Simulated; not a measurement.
Reaction: C2H5NO (SMILES NC(=O)C) → CH2NO (SMILES N[C]=O, doublet) + CH3 (SMILES [CH3], doublet) (the C-C bond breaks)
Each species at its own B3LYP-D3(BJ)/def2-TZVP minimum, one conformer.

Total energies in hartree. Radicals and triplets start from unrestricted determinants; spin-orbit coupling is neglected. Cores are frozen in correlated methods. No relativity.

```tsv
species	HF/cc-pVTZ	CCSD(T)/cc-pVTZ	HF/cc-pVQZ	CCSD(T)/cc-pVQZ	CCSD(T)/cc-pVDZ	CCSDT(Q)/cc-pVDZ
1: C2H5NO (SMILES CC(N)=O)	-208.05966	-208.88986	-208.07545	-208.95571	-208.67023	-208.67268
2: CH2NO (SMILES N[C]=O, doublet)	-168.37566	-168.98389	-168.38880	-169.03628	-168.81390	-168.81627
3: CH3 (SMILES [CH3], doublet)	-39.57748	-39.76098	-39.58026	-39.77245	-39.71583	-39.71634
```

Question: Work out the bond dissociation energy (enthalpy at 298 K, B3LYP-D3(BJ) rigid-rotor harmonic-oscillator terms) in kcal/mol: take Hartree-Fock from cc-pVQZ, extrapolate the CCSD(T) correlation energy as X^-3 (X = 3, 4), and add CCSDT(Q) - CCSD(T) in cc-pVDZ. The further terms named in the bracket sum to -0.00820 hartree. 1 hartree = 627.51 kcal/mol.

Answer: 
Species 1: correlation (64·(-0.88026) - 27·(-0.83020))/37 = -0.91679; step -0.00245; E1 = -208.07545 + (-0.91679) + (-0.00245) = -208.99469
Species 2: correlation (64·(-0.64748) - 27·(-0.60823))/37 = -0.67612; step -0.00237; E2 = -168.38880 + (-0.67612) + (-0.00237) = -169.06729
Species 3: correlation (64·(-0.19219) - 27·(-0.18350))/37 = -0.19853; step -0.00051; E3 = -39.58026 + (-0.19853) + (-0.00051) = -39.77930
-1·E1 +1·E2 +1·E3 -0.00820 = 0.13990 hartree = 87.8 kcal/mol.
